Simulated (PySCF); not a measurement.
# BH2Cl (SMILES [H]B([H])Cl): MP2/STO-3G

Aim: the vertical singlet–triplet gap of BH2Cl at MP2/STO-3G, from 2 runs. 

The results are computed with PySCF 2.14.0.

8 further runs of the same task are left out: 8 set aside as unsound or not needed.

## (1) The molecule

BH2Cl has 4 atoms, charge 0, and is taken as a singlet. SMILES: `[H]B([H])Cl`. The shape is that of a GFN2-xTB optimisation.

Bond lengths: B1–Cl4 1.673 Å, B1–H2 1.172 Å, B1–H3 1.172 Å. Angles: H2–B1–Cl4 119.1°, H3–B1–Cl4 119.0°, H2–B1–H3 121.9°.

## (2) The energy at MP2/STO-3G

calc.py

```python
from pyscf import gto, mp

mol = gto.Mole()
mol.atom = '''
B      0.130977     0.216222    -0.000775
H      2.343430     0.133641     0.029366
H     -0.967785     2.138395    -0.035810
Cl    -1.506641    -2.488278     0.007238
'''
mol.verbose = 3
mol.unit = 'bohr'
mol.max_memory = 1860
mol.basis = 'sto-3g'
mol.spin = 0
mol.charge = 0
mol.build()

mf = mol.RHF()
mf.conv_tol = 1e-10
mf.kernel()
if not mf.converged:
    mf = mf.newton().run(mf.mo_coeff, mf.mo_occ)

pt = mp.MP2(mf, frozen=6).run()
etot = pt.e_tot
print('E(%s) = %.9f' % ('MP2', etot))
```

Run with:

```
$ OMP_NUM_THREADS=1 python calc.py
```

What it wrote:

```text
converged SCF energy = -480.124577100934
E(RMP2) = -480.168054864792  E_corr = -0.043477763858228
E(SCS-RMP2) = -480.172460578713  E_corr = -0.0478834777792755
E(MP2) = -480.168054865
```

Wall time 0.82 s (1 thread of Arm Neoverse V1, shared host); peak memory 0.12 GiB.

## (3) The triplet

run.py

```python
from pyscf import gto, mp

mol = gto.Mole()
mol.atom = '''
B    0.069310   0.114420  -0.000410
H    1.240090   0.070720   0.015540
H   -0.512130   1.131590  -0.018950
Cl  -0.797280  -1.316740   0.003830
'''
mol.spin = 2
mol.verbose = 3
mol.max_memory = 1860
mol.basis = 'sto-3g'
mol.charge = 0
mol.build()

mf = mol.UHF()
mf.conv_tol = 1e-10
mf.kernel()
if not mf.converged:
    mf = mf.newton().run(mf.mo_coeff, mf.mo_occ)

pt = mp.MP2(mf, frozen=6).run()
energy = pt.e_tot
print(f'total energy: {energy:.8f} hartree')
```

Run with:

```
$ OMP_NUM_THREADS=1 python run.py
```

What it wrote:

```text
WARN: HOMO 0.133728988831637 >= LUMO -0.31701211287328

converged SCF energy = -479.892177639579  <S^2> = 2.0033856  2S+1 = 3.0022562
E(UMP2) = -479.932448098483  E_corr = -0.0402704589045538
E(SCS-UMP2) = -479.934697608291  E_corr = -0.0425199687125889
total energy: -479.93244810 hartree
```

Wall time 0.89 s (1 thread of Arm Neoverse V1, shared host); peak memory 0.12 GiB.

## (4) Outcome

Level: MP2/STO-3G, 6 core orbitals frozen.

| quantity | value |
| --- | --- |
| singlet: total energy | -480.16805 Eh |
| singlet: dipole moment (Hartree–Fock density) | 1.22 D |
| singlet: HOMO energy (Hartree–Fock orbitals) | -10.64 eV |
| singlet: LUMO energy (Hartree–Fock orbitals) | 5.78 eV |
| singlet: HOMO–LUMO gap (Hartree–Fock orbitals) | 16.42 eV |
| singlet: correlation energy (6 core orbitals frozen) | -43.5 mEh |
| triplet: total energy | -479.93245 Eh |
| triplet: dipole moment (Hartree–Fock density) | 0.74 D |
| triplet: HOMO energy (Hartree–Fock orbitals) (highest over α and β) | -5.18 eV |
| triplet: LUMO energy (Hartree–Fock orbitals) (lowest over α and β) | -1.44 eV |
| triplet: correlation energy (6 core orbitals frozen) | -40.3 mEh |
| triplet: ⟨S²⟩ of the reference determinant | 2.003 |
| vertical energy of the triplet above the singlet | 6.411 eV |

In words: At this shape the triplet lies 6.41 eV (619 kJ/mol) above the singlet. In a minimal basis such a difference can be off by several eV, whatever the method. Mulliken charges (triplet) of the mean-field density run from -0.10 on B1 to +0.05 on Cl4.
